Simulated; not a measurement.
Job for the program: R-r2SCAN/def2-TZVPPD on CHN (SMILES C#N). Files ending in .json are basis or fitting sets from the Basis Set Exchange.

Input:
```yaml
crystal:
  periodic: [false, false, false]
  atoms:
    - {symbol: C, position_ang: [-0.17015957, -0.24940844, 3.19756894]}
    - {symbol: N, position_ang: [0.43949543, -0.29032169, 4.16821861]}
    - {symbol: H, position_ang: [-0.72633407, -0.21388892, 2.27671069]}
basis:
  gaussian:
    orbitals: def2-TZVPPD.json
hamiltonian:
  xc: {name: r2SCAN}
scf: {lower_state_search: off}
```

Question: Predict the final total energy.

Answer: -93.4047 hartree.
